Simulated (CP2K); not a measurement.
**N2H3 (hydrazinyl radical): UPBE/def2-TZVP**

What is the energy change on altering one bond length of N2H3 (hydrazinyl radical) at UPBE/def2-TZVP? 

Program for the calculation: CP2K 2026.2.

**1. The structure to begin with**

N2H3 has 5 atoms, charge 0, and is taken as a doublet. SMILES: `[NH]N`. Geometry: relaxed at PBE0-D4/def2-TZVP. This is one conformer, not always the lowest.

Bond lengths: N1–N2 1.338 Å, N1–H3 1.021 Å, N2–H4 1.008 Å, N2–H5 1.012 Å. Angles: N1–N2–H4 113.9°, N1–N2–H5 120.9°, N2–N1–H3 106.1°, H4–N2–H5 114.6°.

**2. The energy at UPBE/def2-TZVP**

mol.inp

```
&GLOBAL
   PROJECT mol
   RUN_TYPE ENERGY
   PRINT_LEVEL MEDIUM
&END GLOBAL

&FORCE_EVAL
   METHOD QS
   &DFT
      BASIS_SET_FILE_NAME ./def2_tzvp.basis
      POTENTIAL_FILE_NAME POTENTIAL
      MULTIPLICITY 2
      LSD T
      # Quickstep
      &QS
         METHOD GAPW
         EPS_DEFAULT 1.0E-10
      &END QS
      &MGRID
         CUTOFF 280
         REL_CUTOFF 50
         NGRIDS 4
      &END MGRID
      &POISSON
         PERIODIC NONE
         POISSON_SOLVER MULTIPOLE
      &END POISSON
      # SCF settings
      &SCF
         SCF_GUESS ATOMIC
         EPS_SCF 1.0E-06
         MAX_SCF 50
         &OT
            MINIMIZER DIIS
            PRECONDITIONER FULL_SINGLE_INVERSE
         &END OT
         &OUTER_SCF
            EPS_SCF 1.0E-06
            MAX_SCF 10
         &END OUTER_SCF
      &END SCF
      &XC
         &XC_FUNCTIONAL
            &GGA_X_PBE
            &END GGA_X_PBE
            &GGA_C_PBE
            &END GGA_C_PBE
         &END XC_FUNCTIONAL
      &END XC
      &PRINT
         &MOMENTS
            PERIODIC F
            REFERENCE COM
            MAX_MOMENT 1
         &END MOMENTS
         &MO_CUBES
            NLUMO 1
            NHOMO -1
            WRITE_CUBE F
         &END MO_CUBES
         &LOWDIN ON
         &END LOWDIN
         &HIRSHFELD OFF
         &END HIRSHFELD
      &END PRINT
   &END DFT
   # structure
   &SUBSYS
      &CELL
         ABC 8.8 8.9 8.5
         PERIODIC NONE
      &END CELL
      &COORD
         UNIT bohr
         N     -0.3545126    -1.5458905     0.8580112
         N     -0.2431322     0.4452384    -0.6962696
         H      1.4358895    -1.7979799     1.5330781
         H     -1.9482131     1.1192848    -1.2094814
         H      1.1099495     1.7793283    -0.4853384
      &END COORD
      &TOPOLOGY
         &CENTER_COORDINATES
         &END CENTER_COORDINATES
      &END TOPOLOGY
      &KIND N
         BASIS_SET def2-TZVP
         POTENTIAL ALL
         LEBEDEV_GRID 194
         RADIAL_GRID 100
      &END KIND
      &KIND H
         BASIS_SET def2-TZVP
         POTENTIAL ALL
         LEBEDEV_GRID 194
         RADIAL_GRID 100
      &END KIND
   &END SUBSYS
&END FORCE_EVAL
```

The run is started by

```
OMP_NUM_THREADS=1 cp2k.psmp -i mol.inp -o mol.out
```

What it wrote:

```text
CP2K| version string:                                       CP2K version 2026.2
[...]
 GLOBAL| Method name                                                        CP2K
[...]
 GLOBAL| Run type                                                         ENERGY
[...]
 DFT| Spin unrestricted (spin-polarized) Kohn-Sham calculation               UKS
 DFT| Multiplicity                                                             2
[...]
 DFT| Charge                                                                   0
[...]
 FUNCTIONAL| GGA_X_PBE:
[...]
 FUNCTIONAL| GGA_C_PBE:
[...]
 QS| Method:                                                                GAPW
[...]
 QS| Density cutoff [a.u.]:                                                140.0
[...]
 QS| Relative density cutoff [a.u.]:                                        25.0
[...]
                             - Atoms:                                          5
[...]
                             - Spherical basis functions:                     80
[...]
 Number of electrons:                                                          9
[...]
     1 OT DIIS     0.80E-01    1.4     0.30926959      -106.3746728406 -1.06E+02
[...]
    34 OT DIIS     0.80E-01    1.4     0.00000068      -111.1475239130 -1.81E-11
  *** SCF run converged in    34 steps ***
[...]
  Overlap energy of the core charge distribution:               0.00000058188716
  Self energy of the core charge distribution:                -99.83057536297737
  Core Hamiltonian energy:                                    -13.08803779986327
  Hartree energy:                                              34.27527081220752
  Exchange-correlation energy:                                 -6.29978059292299
[...]
                     Mulliken Population Analysis
 #  Atom  Element  Kind  Atomic population (alpha,beta) Net charge  Spin moment
       1     N        1         4.046211     3.313611    -0.359823     0.732600
       2     N        1         3.786851     3.496384    -0.283235     0.290466
       3     H        2         0.396619     0.416001     0.187380    -0.019381
       4     H        2         0.378789     0.383008     0.238203    -0.004218
       5     H        2         0.391529     0.390997     0.217474     0.000533
 # Total charge and spin        9.000000     8.000000    -0.000000     1.000000
[...]
  Dipole moment [Debye]
    X=  0.1152151E+01 Y=  0.2387329E+01 Z= -0.4497814E+00  Total=      2.6886980
[...]
 HOMO - LUMO gap [eV] :    4.207001
 ENERGY| Total FORCE_EVAL ( QS ) energy [hartree]           -111.147523913031478
[...]
```

Wall time 3.2 min (1 thread of Arm Neoverse V1, shared host); peak memory 0.5 GiB.

**3. The distorted shape, same level**

qs.inp

```
&GLOBAL
    PROJECT qs
    RUN_TYPE ENERGY
    PRINT_LEVEL MEDIUM
&END

&FORCE_EVAL
    METHOD QS
    &DFT
        BASIS_SET_FILE_NAME ./def2_tzvp.basis
        POTENTIAL_FILE_NAME POTENTIAL
        CHARGE 0
        MULTIPLICITY 2
        UNRESTRICTED_KOHN_SHAM T
        &QS
            METHOD GAPW
            EPS_DEFAULT 1.0E-10
        &END
        # plane-wave cutoff in Ry
        &MGRID
            CUTOFF 280
            REL_CUTOFF 50
            NGRIDS 4
        &END
        &POISSON
            PERIODIC NONE
            POISSON_SOLVER MULTIPOLE
        &END
        &SCF
            SCF_GUESS ATOMIC
            EPS_SCF 1.0E-06
            MAX_SCF 50
            &OT ON
                MINIMIZER DIIS
                PRECONDITIONER FULL_ALL
            &END
            &OUTER_SCF
                EPS_SCF 1.0E-06
                MAX_SCF 10
            &END
        &END
        &XC
            &XC_FUNCTIONAL
                &GGA_X_PBE
                &END
                &GGA_C_PBE
                &END
            &END
        &END
        &PRINT
            &MOMENTS
                PERIODIC F
                REFERENCE COM
                MAX_MOMENT 1
            &END
            &MO_CUBES
                NLUMO 5
                NHOMO -1
                WRITE_CUBE F
            &END
            &LOWDIN ON
            &END
            &HIRSHFELD OFF
            &END
        &END
    &END
    # structure
    &SUBSYS
        &CELL
            ABC [angstrom] 8.8 9.2 8.7
            PERIODIC NONE
        &END
        &COORD
            N     -0.205284    -1.134179     0.700811
            N     -0.128660     0.235610    -0.368450
            H      0.742156    -1.267579     1.058041
            H     -1.030950     0.592300    -0.640030
            H      0.587360     0.941580    -0.256830
        &END
        &TOPOLOGY
            &CENTER_COORDINATES
            &END
        &END
        &KIND N
            BASIS_SET def2-TZVP
            POTENTIAL ALL
            LEBEDEV_GRID 194
            RADIAL_GRID 100
        &END
        &KIND H
            BASIS_SET def2-TZVP
            POTENTIAL ALL
            LEBEDEV_GRID 194
            RADIAL_GRID 100
        &END
    &END
&END
```

The run is started by

```
OMP_NUM_THREADS=1 cp2k.psmp -i qs.inp -o qs.out
```

What it wrote (excerpt; [...] marks lines left out):

```text
CP2K| version string:                                       CP2K version 2026.2
[...]
 GLOBAL| Method name                                                        CP2K
[...]
 GLOBAL| Run type                                                         ENERGY
[...]
 DFT| Spin unrestricted (spin-polarized) Kohn-Sham calculation               UKS
 DFT| Multiplicity                                                             2
[...]
 DFT| Charge                                                                   0
[...]
 FUNCTIONAL| GGA_X_PBE:
[...]
 FUNCTIONAL| GGA_C_PBE:
[...]
 QS| Method:                                                                GAPW
[...]
 QS| Density cutoff [a.u.]:                                                140.0
[...]
 QS| Relative density cutoff [a.u.]:                                        25.0
[...]
                             - Atoms:                                          5
[...]
                             - Spherical basis functions:                     80
[...]
 Number of electrons:                                                          9
[...]
     1 OT DIIS     0.15E+00    1.4     0.12659623      -106.0660488686 -1.06E+02
[...]
     4 OT DIIS     0.15E+00    1.4     0.00000088      -111.0896350878 -2.02E-09
  *** SCF run converged in     4 steps ***
[...]
  Overlap energy of the core charge distribution:               0.00000056965787
  Self energy of the core charge distribution:                -99.83057536297737
  Core Hamiltonian energy:                                    -13.58643047063272
  Hartree energy:                                              34.74174893968688
  Exchange-correlation energy:                                 -6.14610898193925
[...]
                     Mulliken Population Analysis
 #  Atom  Element  Kind  Atomic population (alpha,beta) Net charge  Spin moment
       1     N        1         4.041226     3.217054    -0.258280     0.824172
       2     N        1         3.819364     3.617406    -0.436770     0.201958
       3     H        2         0.386879     0.405982     0.207138    -0.019103
       4     H        2         0.372870     0.377144     0.249986    -0.004274
       5     H        2         0.379661     0.382414     0.237925    -0.002753
[...]
  Dipole moment [Debye]
    X=  0.1112589E+01 Y=  0.1899026E+01 Z= -0.4877715E-02  Total=      2.2009494
[...]
 HOMO - LUMO gap [eV] :    2.915543
 ENERGY| Total FORCE_EVAL ( QS ) energy [hartree]           -111.089635087751930
[...]
```

It took 82 s on 1 thread of Arm Neoverse V1, shared host; peak memory 0.52 GiB.

**4. Outcome**

Level: UPBE/def2-TZVP.

| quantity | value |
| --- | --- |
| first shape: total energy | -111.14752 Eh |
| first shape: dipole moment | 2.69 D |
| first shape: HOMO energy (highest over α and β) | -3.74 eV |
| first shape: LUMO energy (lowest over α and β) | -2.00 eV |
| first shape: ⟨S²⟩ | 0.752 |
| distorted shape: total energy | -111.08964 Eh |
| distorted shape: dipole moment | 2.20 D |
| distorted shape: HOMO energy (highest over α and β) | -5.38 eV |
| distorted shape: LUMO energy (lowest over α and β) | -3.54 eV |
| distorted shape: ⟨S²⟩ | 0.753 |
| energy change with the N1–N2 bond stretched from 1.338 to 1.739 Å | 1.575 eV |

What this shows: With the N1–N2 bond stretched from 1.338 to 1.739 Å the energy rises by 1.58 eV (152 kJ/mol). The first shape isn't relaxed at this level, so the change isn't measured from a minimum.
